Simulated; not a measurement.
System: C2H7O2Si (charge 0, doublet). SMILES: [CH2][Si](O)(C)O
Structure (B3LYP-D3(BJ)/def2-TZVP minimum search):
```
Si
O 1 1.6544
H 2 0.9604 1 117.58
O 1 1.6562 2 111.67 3 60.35
H 4 0.9609 1 117.05 2 64.80
C 1 1.8379 2 103.91 3 -179.24
H 6 1.0840 1 122.73 2 4.19
H 6 1.0847 7 114.75 1 -178.90
C 1 1.8606 2 112.08 3 -55.94
H 9 1.0912 1 111.03 2 -56.12
H 9 1.0918 10 108.25 1 121.81
H 9 1.0929 10 108.32 11 116.35
```
Charge 0, spin multiplicity 2.

Wanted: enthalpy of formation at 298 K, in kcal/mol. Set-up: frozen cores in correlated levels; non-relativistic; six Cartesian d functions in 6-31G* and its kin unless marked 5d; no dispersion term unless named; no spin-orbit coupling; UHF or UKS for open shells. Basis-set limits of correlation are two-point, X^-3; Hartree-Fock from the larger set. Ab initio and DFT rows: single points at B3LYP-D3(BJ) geometries, with unscaled harmonic terms from B3LYP/6-31G* at its own minima, enthalpies of formation by atomisation with measured atoms.

```json
[
 {"species": "[CH2][Si](C)(O)O", "coefficient": "+1", "E at B3LYP/6-31G*, Eh": "-520.40865", "E at B3LYP/def2-TZVPD, Eh": "-520.57008", "H(298 K) - E, kcal/mol": "61.76"},
 {"species": "C atom", "coefficient": "-2", "E at B3LYP/6-31G*, Eh": "-37.84628", "E at B3LYP/def2-TZVPD, Eh": "-37.85953", "H(298 K) - E, kcal/mol": "-"},
 {"species": "H atom", "coefficient": "-7", "E at B3LYP/6-31G*, Eh": "-0.50027", "E at B3LYP/def2-TZVPD, Eh": "-0.50215", "H(298 K) - E, kcal/mol": "-"},
 {"species": "O atom", "coefficient": "-2", "E at B3LYP/6-31G*, Eh": "-75.06062", "E at B3LYP/def2-TZVPD, Eh": "-75.09698", "H(298 K) - E, kcal/mol": "-"},
 {"species": "Si atom", "coefficient": "-1", "E at B3LYP/6-31G*, Eh": "-289.37173", "E at B3LYP/def2-TZVPD, Eh": "-289.39218", "H(298 K) - E, kcal/mol": "-"}
]
```

The atoms take no thermal term, since their enthalpies of formation at 0 K are used: the result is the sum of coefficient times E, plus the molecule's thermal term, plus number times (enthalpy of formation minus H(298) - H(0)) over the atoms. Measured values of the atoms (G2/97 table in ASE), kcal/mol:

| atom | number | enthalpy of formation of the gas at 0 K | H(298) - H(0) of the element's standard state |
|---|---|---|---|
| C | 2 | 169.98 | 0.25 |
| H | 7 | 51.63 | 1.01 |
| O | 2 | 58.99 | 1.04 |
| Si | 1 | 106.60 | 0.76 |

Coupled cluster is a level with limits of its own, used here on species with T1 under 0.025 (0.045 for open shells) and stable references: CCSD(T)/CBS(cc-pV(T+d)Z,cc-pV(Q+d)Z). Value to compare with, CCSD(T)/CBS(cc-pV(T+d)Z,cc-pV(Q+d)Z): -137.0 kcal/mol. 1 Eh = 627.5095 kcal/mol.

### Question
Compute it at each level from the table, and compare with CCSD(T)/CBS(cc-pV(T+d)Z,cc-pV(Q+d)Z).

### Answer

- B3LYP/6-31G*: the sum of coefficient times E is -1.72123 Eh, or -1080.09 kcal/mol; the thermal terms add 61.76; the atoms' measured terms add 915.54. Result: -102.8 kcal/mol. Its difference against CCSD(T)/CBS(cc-pV(T+d)Z,cc-pV(Q+d)Z) is 34.2 kcal/mol.
- B3LYP/def2-TZVPD: the sum of coefficient times E is -1.74983 Eh, or -1098.03 kcal/mol; the thermal terms add 61.76; the atoms' measured terms add 915.54. Result: -120.7 kcal/mol. Its difference against CCSD(T)/CBS(cc-pV(T+d)Z,cc-pV(Q+d)Z) is 16.3 kcal/mol.
